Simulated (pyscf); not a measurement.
`[CH4]` + `[CH2][Zn][OH]` [doublet] → `[CH3][CH2][Zn][OH]` + `[H]` [doublet], a substitution at C (doublet surface; C–H broken, C–C formed). PySCF, gas phase, ωB97X-D3(BJ)/def2-SVP geometries. Energies in kJ/mol from the separated reactants.

AM1 to PM7: differences of heats of formation from MOPAC, which are fitted to 298 K values and so differ in kind from electronic energies by zero-point and thermal terms. Open shells are spin-unrestricted. 

In single points AM1 puts the saddle at 219.3 kJ/mol and the reaction energy at +87.4 kJ/mol. Should these be trusted to within a few kcal/mol? Compare with ωB97M-D3(BJ)/def2-TZVP.

ωB97M-D3(BJ)/def2-TZVP gives ΔE‡ = 233.7 kJ/mol and ΔE = +91.5 kJ/mol. AM1 lies 14.4 kJ/mol under it in the barrier and 4.0 kJ/mol under it in the reaction energy, so on this step it does not hold to within 12.6 kJ/mol. ωB97M-D3(BJ)/def2-TZVP has limits of its own. One saddle was located; it need not be the lowest between these sides. The angle at the attacked C is 178°. In the def2 sets elements up to Kr have no core potential.
